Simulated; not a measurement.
Reaction: SiO (oxosilicon, SMILES [O+]#[Si-]) → SiO+ (parent SMILES [O+]#[Si-], doublet) + e-
Each species at its own B3LYP-D3(BJ)/def2-TZVP minimum.

Wanted: adiabatic ionisation energy (0 K, harmonic B3LYP-D3(BJ) zero-point energies), in eV. Radicals and triplets start from unrestricted determinants; spin-orbit coupling is neglected. CBS(X,Y): correlation extrapolated as X^-3, Hartree-Fock from the larger set (Q,5: extrapolated as (X+1)exp(-9√X)). A bracket is a step between two methods taken in the basis named. Functionals run without relativity, which enters their misses. Double hybrids freeze cores in their MP2 part. '+ core + X2C': CCSD(T) terms for core correlation (cc-pwCVTZ, 1s frozen past Ne) and scalar relativity (cc-pVTZ-DK). The T1 diagnostic of OSi ([O+]#[Si-], singlet) reaches 0.030 in the sets run; that of the cation is far larger, 0.077 in cc-pV(Q+d)Z, which strains CCSD(T) too. The UHF reference of OSi+ (parent SMILES [O+]#[Si-], doublet) is spin-contaminated (<S^2> up to 0.05 over the pure value in the sets run). The determinant of OSi+ (parent SMILES [O+]#[Si-], doublet) is a saddle point of the SCF energy; a lower one exists, which strains HF and MP2.

Measured: 11.49 eV (CCCBDB table in ASE).

Task: What does PBE/def2-TZVPD give here, and how do the other levels compare?

Result: PBE gives 11.29 eV, 0.20 eV below it. Errors of the others: PBE0/def2-TZVPD -0.08; B2PLYP/def2-TZVPD 0.35; CCSD(T)/CBS(cc-pV(Q+d)Z,cc-pV(5+d)Z) + core + X2C 0.15; CCSD(T)/CBS(cc-pV(Q+d)Z,cc-pV(5+d)Z) + [CCSDT(Q) - CCSD(T)]/cc-pV(Q+d)Z + [CCSDTQ - CCSDT(Q)]/cc-pV(D+d)Z + core + X2C 0.08 eV. Nearer than PBE: PBE0/def2-TZVPD, CCSD(T)/CBS(cc-pV(Q+d)Z,cc-pV(5+d)Z) + core + X2C, CCSD(T)/CBS(cc-pV(Q+d)Z,cc-pV(5+d)Z) + [CCSDT(Q) - CCSD(T)]/cc-pV(Q+d)Z + [CCSDTQ - CCSDT(Q)]/cc-pV(D+d)Z + core + X2C.
